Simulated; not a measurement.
## Smallest direct gap on the k points sampled of TlInTe2 (I4/mcm, No. 140) at several levels of theory

No measured gap is used here.

All levels are at the measured cell (32.38 Å³/atom) but r²SCAN+rVV10, which is at its own relaxed cell (32.78 Å³/atom).

Put these levels in order of the smallest direct gap on the k points sampled that they give for TlInTe2 (I4/mcm, No. 140), smallest first: B3LYP (VWN-RPA form), LDA, r²SCAN+SOC, r²SCAN+rVV10, r²SCAN0.

LDA (0.50 eV), r²SCAN+SOC (0.71 eV), r²SCAN+rVV10 (0.93 eV), B3LYP (VWN-RPA form) (1.54 eV), r²SCAN0 (1.91 eV)

At these levels the smallest gap is indirect and lower: r²SCAN+SOC 0.67, r²SCAN+rVV10 0.82, r²SCAN0 1.82, LDA 0.28, B3LYP (VWN-RPA form) 1.40 eV. Computed values are for a static lattice. Levels without +SOC have no spin–orbit coupling; where heavier elements are present it shifts gaps, mostly down, and can invert bands.  Values are at the measured cell; r²SCAN+rVV10 at the level's own equilibrium cell. Cutoffs and k meshes differ between the levels. The program's density-functional and Hartree–Fock values are scalar-relativistic unless marked +SOC, with PAW data made under PBE.
